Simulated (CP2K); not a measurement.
# revPBE-D3(BJ)/TZV2P-MOLOPT-PBE-GTH (core potential) run of CHClF2 (difluorochloromethane)

Aim: the vertical singlet–triplet gap of CHClF2 (difluorochloromethane) at revPBE-D3(BJ)/TZV2P-MOLOPT-PBE-GTH (core potential), from 2 runs. 

Program for the calculation: CP2K 2026.2.

### 1 The molecule

CHClF2 has 5 atoms, charge 0, and is taken as a singlet. SMILES: `FC(F)Cl`. The shape is that of a PBE0-D4/def2-TZVP optimisation.

Bond lengths: F1–C2 1.334 Å, C2–F3 1.334 Å, C2–Cl4 1.763 Å, C2–H5 1.090 Å. Angles: F1–C2–F3 108.3°, F1–C2–Cl4 109.7°, F3–C2–Cl4 109.7°, F1–C2–H5 110.0°, F3–C2–H5 110.0°, Cl4–C2–H5 109.0°.

### 2 The energy at revPBE-D3(BJ)/TZV2P-MOLOPT-PBE-GTH (core potential)

File run.inp:

```
&FORCE_EVAL
    METHOD QUICKSTEP
    &DFT
        BASIS_SET_FILE_NAME BASIS_MOLOPT_UZH
        POTENTIAL_FILE_NAME POTENTIAL_UZH
        &QS
            METHOD GPW
            EPS_DEFAULT 1.0E-10
        &END QS
        &MGRID
            CUTOFF 400
            REL_CUTOFF 50
            NGRIDS 4
        &END MGRID
        &POISSON
            PERIODIC NONE
            POISSON_SOLVER MULTIPOLE
        &END POISSON
        &SCF
            SCF_GUESS ATOMIC
            EPS_SCF 1.0E-06
            MAX_SCF 100
            ADDED_MOS 10
            &DIAGONALIZATION
                ALGORITHM STANDARD
            &END DIAGONALIZATION
            &MIXING
                METHOD BROYDEN_MIXING
                ALPHA 0.2
                NBUFFER 4
            &END MIXING
        &END SCF
        &XC
            &XC_FUNCTIONAL
                &PBE
                    PARAMETRIZATION REVPBE
                &END PBE
            &END XC_FUNCTIONAL
            &VDW_POTENTIAL
                POTENTIAL_TYPE PAIR_POTENTIAL
                &PAIR_POTENTIAL
                    TYPE DFTD3(BJ)
                    PARAMETER_FILE_NAME dftd3.dat
                    REFERENCE_FUNCTIONAL revPBE
                    R_CUTOFF 15
                &END PAIR_POTENTIAL
            &END VDW_POTENTIAL
        &END XC
        &PRINT
            &MOMENTS
                PERIODIC F
                REFERENCE COM
                MAX_MOMENT 1
            &END MOMENTS
            &MO ON
                ENERGIES T
                OCCUPATION_NUMBERS T
                NDIGITS 6
                &EACH
                    QS_SCF 0
                &END EACH
                ADD_LAST NUMERIC
            &END MO
            &HIRSHFELD OFF
            &END HIRSHFELD
        &END PRINT
    &END DFT
    &SUBSYS
        &CELL
            ABC 9.4 8.8 9
            PERIODIC NONE
        &END CELL
        &COORD
            F      5.072300     3.700950     5.499600
            C      5.142800     4.292650     4.305600
            F      5.877600     3.523150     3.500400
            Cl     3.522400     4.477950     3.636500
            H      5.602000     5.276850     4.403100
        &END COORD
        &KIND F
            BASIS_SET TZV2P-MOLOPT-PBE-GTH-q7
            POTENTIAL GTH-PBE-q7
        &END KIND
        &KIND C
            BASIS_SET TZV2P-MOLOPT-PBE-GTH-q4
            POTENTIAL GTH-PBE-q4
        &END KIND
        &KIND Cl
            BASIS_SET TZV2P-MOLOPT-PBE-GTH-q7
            POTENTIAL GTH-PBE-q7
        &END KIND
        &KIND H
            BASIS_SET TZV2P-MOLOPT-PBE-GTH-q1
            POTENTIAL GTH-PBE-q1
        &END KIND
    &END SUBSYS
&END FORCE_EVAL

&GLOBAL
    PROJECT run
    RUN_TYPE ENERGY
    PRINT_LEVEL MEDIUM
&END GLOBAL
```

Started as:

```console
OMP_NUM_THREADS=1 cp2k.psmp -i run.inp > run.out 2>&1
```

Output (excerpt; [...] marks lines left out):

```text
CP2K| version string:                                       CP2K version 2026.2
[...]
 GLOBAL| Method name                                                        CP2K
[...]
 GLOBAL| Run type                                                         ENERGY
[...]
 DFT| Spin restricted Kohn-Sham (RKS) calculation                            RKS
 DFT| Multiplicity                                                             1
[...]
 DFT| Charge                                                                   0
[...]
 FUNCTIONAL| PBE:
[...]
 QS| Method:                                                                 GPW
[...]
 QS| Density cutoff [a.u.]:                                                200.0
[...]
 QS| Relative density cutoff [a.u.]:                                        25.0
[...]
                             - Atoms:                                          5
[...]
                             - Spherical basis functions:                    130
[...]
 Number of electrons:                                                         26
[...]
     1 NoMix/Diag. 0.20E+00    0.7     0.69003787       -69.9046188459 -6.99E+01
[...]
    30 Broy./Diag. 0.20E+00    0.9     0.00000037       -69.8229520206  1.20E-06
  *** SCF run converged in    30 steps ***
[...]
  Overlap energy of the core charge distribution:               0.00000032818526
  Self energy of the core charge distribution:               -177.14625466426301
  Core Hamiltonian energy:                                     48.73378708542550
  Hartree energy:                                              73.00756647097585
  Exchange-correlation energy:                                -14.41122434349250
  Dispersion energy:                                           -0.00682689747323
  Total energy:                                               -69.82295202064216
[...]
                     Mulliken Population Analysis
 #  Atom  Element  Kind  Atomic population                           Net charge
       1     F        1          7.213280                             -0.213280
       2     C        2          3.426226                              0.573774
       3     F        1          7.213543                             -0.213543
       4     Cl       3          7.232408                             -0.232408
       5     H        4          0.914543                              0.085457
 # Total charge                             26.000000                 -0.000000
[...]
  Dipole moment [Debye]
    X=  0.5290620E+00 Y=  0.1225174E+01 Z=  0.1054841E+00  Total=      1.3386875
 ENERGY| Total FORCE_EVAL ( QS ) energy [hartree]            -69.822952020642163
[...]
```

Wall time 26 s (1 thread of Arm Neoverse V2, shared host); peak memory 0.98 GiB.

### 3 The triplet, same level

File calc.inp:

```
&GLOBAL
  PROJECT calc
  RUN_TYPE ENERGY
  PRINT_LEVEL MEDIUM
&END GLOBAL

&FORCE_EVAL
  METHOD QS
  &DFT
    BASIS_SET_FILE_NAME BASIS_MOLOPT_UZH
    POTENTIAL_FILE_NAME POTENTIAL_UZH
    MULTIPLICITY 3
    UKS T
    &QS
      METHOD GPW
      EPS_DEFAULT 1.0E-10
    &END QS
    &MGRID
      CUTOFF 400
      REL_CUTOFF 50
      NGRIDS 4
    &END MGRID
    &POISSON
      PERIODIC NONE
      POISSON_SOLVER MULTIPOLE
    &END POISSON
    &SCF
      SCF_GUESS ATOMIC
      EPS_SCF 1.0E-06
      MAX_SCF 40
      &OT
        MINIMIZER DIIS
        PRECONDITIONER FULL_ALL
      &END OT
      &OUTER_SCF
        EPS_SCF 1.0E-06
        MAX_SCF 8
      &END OUTER_SCF
    &END SCF
    &XC
      &XC_FUNCTIONAL
        &PBE
          PARAMETRIZATION REVPBE
        &END PBE
      &END XC_FUNCTIONAL
      &VDW_POTENTIAL
        POTENTIAL_TYPE PAIR_POTENTIAL
        &PAIR_POTENTIAL
          TYPE DFTD3(BJ)
          PARAMETER_FILE_NAME dftd3.dat
          REFERENCE_FUNCTIONAL revPBE
          R_CUTOFF 15
        &END PAIR_POTENTIAL
      &END VDW_POTENTIAL
    &END XC
    &PRINT
      &MOMENTS
        PERIODIC F
        REFERENCE COM
        MAX_MOMENT 1
      &END MOMENTS
      &MO_CUBES
        NLUMO 1
        NHOMO -1
        WRITE_CUBE F
      &END MO_CUBES
      &HIRSHFELD OFF
      &END HIRSHFELD
    &END PRINT
  &END DFT
  &SUBSYS
    &CELL
      ABC 9.4 8.8 9
      PERIODIC NONE
    &END CELL
    &COORD
      F      5.072300     3.700950     5.499600
      C      5.142800     4.292650     4.305600
      F      5.877600     3.523150     3.500400
      Cl     3.522400     4.477950     3.636500
      H      5.602000     5.276850     4.403100
    &END COORD
    &KIND F
      BASIS_SET TZV2P-MOLOPT-PBE-GTH-q7
      POTENTIAL GTH-PBE-q7
    &END KIND
    &KIND C
      BASIS_SET TZV2P-MOLOPT-PBE-GTH-q4
      POTENTIAL GTH-PBE-q4
    &END KIND
    &KIND Cl
      BASIS_SET TZV2P-MOLOPT-PBE-GTH-q7
      POTENTIAL GTH-PBE-q7
    &END KIND
    &KIND H
      BASIS_SET TZV2P-MOLOPT-PBE-GTH-q1
      POTENTIAL GTH-PBE-q1
    &END KIND
  &END SUBSYS
&END FORCE_EVAL
```

Started as:

```console
OMP_NUM_THREADS=1 cp2k.psmp -i calc.inp > calc.out 2>&1
```

Output (excerpt; [...] marks lines left out):

```text
CP2K| version string:                                       CP2K version 2026.2
[...]
 GLOBAL| Method name                                                        CP2K
[...]
 GLOBAL| Run type                                                         ENERGY
[...]
 DFT| Spin unrestricted (spin-polarized) Kohn-Sham calculation               UKS
 DFT| Multiplicity                                                             3
[...]
 DFT| Charge                                                                   0
[...]
 FUNCTIONAL| PBE:
[...]
 QS| Method:                                                                 GPW
[...]
 QS| Density cutoff [a.u.]:                                                200.0
[...]
 QS| Relative density cutoff [a.u.]:                                        25.0
[...]
                             - Atoms:                                          5
[...]
                             - Spherical basis functions:                    130
[...]
 Number of electrons:                                                         14
[...]
     1 OT DIIS     0.15E+00    1.2     0.05845610       -67.8714941297 -6.79E+01
[...]
     1 OT DIIS     0.15E+00    2.6     0.00000054       -69.5647025941 -2.07E-08
  *** SCF run converged in     1 steps ***
[...]
  Overlap energy of the core charge distribution:               0.00000032818526
  Self energy of the core charge distribution:               -177.14625466426301
  Core Hamiltonian energy:                                     49.13189236587802
  Hartree energy:                                              72.90675579905269
  Exchange-correlation energy:                                -14.45026952545346
  Dispersion energy:                                           -0.00682689747323
  Total energy:                                               -69.56470259407374
[...]
  Dipole moment [Debye]
    X=  0.2575912E-01 Y=  0.1249233E+01 Z= -0.9699476E-01  Total=      1.2532576
[...]
 WARNING : did not converge in ot_eigensolver
 number of iterations          299  exceeded maximum
 current gradient / target gradient   8.1632490397365201E-004  /    1.0000000000000001E-005
[...]
 WARNING : did not converge in ot_eigensolver
 number of iterations          299  exceeded maximum
 current gradient / target gradient   2.3155363497226728E-005  /    1.0000000000000001E-005
[...]
 HOMO - LUMO gap [eV] :    0.477729
 ENERGY| Total FORCE_EVAL ( QS ) energy [hartree]            -69.564702594073736
[...]
```

Wall time 1.8 min (1 thread of Arm Neoverse V2, shared host); peak memory 0.85 GiB.

### 4 Summary of results

Level: revPBE-D3(BJ)/TZV2P-MOLOPT-PBE-GTH (core potential).

```
                                        quantity          value
                           singlet: total energy   -69.82295 Eh
                          singlet: dipole moment         1.34 D
                            singlet: HOMO energy       -8.04 eV
                            singlet: LUMO energy       -0.72 eV
                          singlet: HOMO–LUMO gap        7.32 eV
                      singlet: dispersion energy  -17.92 kJ/mol
                           triplet: total energy   -69.56470 Eh
                          triplet: dipole moment         1.25 D
     triplet: HOMO energy (highest over α and β)       -1.26 eV
                      triplet: dispersion energy  -17.92 kJ/mol
                                   triplet: ⟨S²⟩          2.005
vertical energy of the triplet above the singlet       7.027 eV
```

In words: At this shape the triplet lies 7.03 eV (678 kJ/mol) above the singlet.
